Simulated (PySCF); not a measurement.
C5H7 (doublet state).
Geometry (GFN2-xTB, Å), atoms numbered from 1 in this order:
```xyz
12
C5H7 angstrom
C      0.1626   -1.0524    0.4572
C      1.2504   -0.1691   -0.0241
C      0.5038    1.0387   -0.5060
C     -0.8033    0.9072   -0.3450
C     -1.1607   -0.4116    0.2731
H      0.3132   -2.0264    0.8777
H      1.8453   -0.6245   -0.8295
H      1.9712    0.0896    0.7654
H      1.0123    1.8892   -0.9266
H     -1.5553    1.6308   -0.6094
H     -1.7073   -0.2788    1.2187
H     -1.8309   -0.9933   -0.3775
```

Identity: `C1C[CH]CC=1` [radical].

Theory: PySCF 2.14.0, UKS B3LYP, pcH-1 on C H, non-relativistic, mean-field spin-orbit, GIAO. Geometry: GFN2-xTB; no solvent, vibrations or thermal averaging. Couplings are sensitive to structure, and on GFN2-xTB geometries they can be far from those on DFT ones. No stability test was run, so a lower SCF solution isn't excluded.

Largest spin populations (Mulliken): C1 (+1.03), C5 (-0.09) and C2 (-0.09). No atom but C1 exceeds +0.15. The angles at C1 add up to 360.0°, so it is planar; its axial dipolar tensor and the negative coupling of its proton fit spin in a p orbital normal to that plane.

(1) Find Q in a(H) = Q·ρ(C) for the protons on the planar carbons that carry spin.

(2) List the C–H protons on four-coordinate carbons next to a three-coordinate spin centre, with their couplings and θ (C–H bond against the normal to the plane of the centre's neighbours, projected along the bond that joins the two).

Results:

(1) 
```tsv
H	C	ρ(C)	a(H) (G)	a/ρ (G)
H6	C1	+1.026	-22.67	-22.1
```

One proton gives one ratio, Q = -22.1 G, and no test of linearity. In every row coupling and population have opposite signs.

(2) 
| β H | on | centre | θ (°) | cos²θ | a (G) |
| --- | --- | --- | --- | --- | --- |
| H7 | C2 | C1 | 30 | 0.75 | +41.62 |
| H8 | C2 | C1 | 30 | 0.75 | +41.62 |
| H11 | C5 | C1 | 30 | 0.75 | +41.63 |
| H12 | C5 | C1 | 30 | 0.75 | +41.61 |

Couplings in gauss use g_iso = 2.0026.

The PySCF run behind this (12 atoms in its input) took 19 s on one thread of Arm Neoverse V2, with a peak memory of 0.7 GiB. The host was shared, so the time is rough.
